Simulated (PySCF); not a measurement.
Gas-phase reaction: 3 C4H6 (butadiene) → 2 C5H6 (cyclopentadiene) + 2 CH3

Energies from PySCF, thermal terms from the rigid-rotor harmonic-oscillator model, ideal gas at 1 bar. Table values come from the NASA 1993 polynomials. † marks an energy on the PBE0/def2-TZVP geometry and frequencies. Open shells (unrestricted): CH3 (multiplicity 2); the rest are closed-shell singlets. The table's entry may be an old estimate for C5H6 (cyclopentadiene) (not checked at source).

LDA/def2-TZVP† gives ΔH°(298 K) = 233.7 kJ.

Task: What does PBE0/def2-QZVP† give, and where does the table lie?

Result: PBE0/def2-QZVP†: 189.5 kJ. Table: 232.4 kJ.
